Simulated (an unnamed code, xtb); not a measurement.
## AlH3NSi: which of two structures lies lower

Structure a is a doublet given by its coordinates and structure b is `[AlH][NH][SiH]`, a doublet. Both are isolated molecules in the gas phase, relaxed with PBE0-D3(BJ)/def2-SVP; the shapes shown needn't be the lowest conformers.

a (Å):

```yaml
atoms:
  - { symbol: Al, position_ang: [-1.0179, -1.0543, 2.3936] }
  - { symbol: N, position_ang: [0.6797, -1.7789, 2.7298] }
  - { symbol: Si, position_ang: [0.7191, -2.8385, 1.4182] }
  - { symbol: H, position_ang: [-2.2518, -1.6792, 3.1718] }
  - { symbol: H, position_ang: [1.3695, -1.6055, 3.4594] }
  - { symbol: H, position_ang: [-1.0879, 0.3158, 1.5959] }
```

Close contacts (Å): Al1–N2 1.88, Al1–Si3 2.67, N2–Si3 1.69, Al1–H4 1.59, Al1–H6 1.59, N2–H5 1.02.

b (Å):

```xyz
6

Al    0.9499   -0.5986   -0.4679
N    -0.0257    0.8902   -0.0687
Si   -1.7623    0.8527   -0.1438
H     2.5478   -0.4430   -0.3642
H     0.4510    1.7522    0.2007
H    -2.0053    2.3178    0.2751
```

Estimate which is lower in electronic energy at CCSD(T)/def2-SVP, and by roughly how much.

The CCSD(T)/def2-SVP calculation puts structure a lower, by 45.3 kJ/mol.

How the difference moves with the method:

```
               level              geometry  E(b) − E(a) (kJ/mol)  departure from the last row (kJ/mol)  job, with rough time for the two
PBE0-D3(BJ)/def2-SVP  PBE0-D3(BJ)/def2-SVP                   +46.7                                  +1.4               optimisation, 2 min
         HF/def2-SVP  PBE0-D3(BJ)/def2-SVP                   +26.5                                 −18.8           part of the CCSD(T) run
        MP2/def2-SVP  PBE0-D3(BJ)/def2-SVP                   +41.0                                  −4.2           part of the CCSD(T) run
    CCSD(T)/def2-SVP  PBE0-D3(BJ)/def2-SVP                   +45.3                                                      single point, 16 s
```

None of the levels shown reverses the order. The largest departure from CCSD(T)/def2-SVP is that of HF/def2-SVP, 18.8 kJ/mol. Levels run at GFN2-xTB geometries aren't shown. MP2 in a larger basis moves the difference by +8.8 kJ/mol, a step that isn't added because spin contamination makes open-shell MP2 unreliable in this search.

With harmonic frequencies from PBE0-D3(BJ)/def2-SVP (ideal gas, rigid rotor, one conformer each, 298.15 K, 1 atm): on the last row, ΔE + ΔZPE = +46.0, ΔH = +46.4, ΔG = +45.2 kJ/mol.

Open shells are spin-unrestricted. The correlated steps freeze 11 core orbitals. Run with the unnamed code; the last row on 1 thread of Arm Neoverse N1 on a shared host.
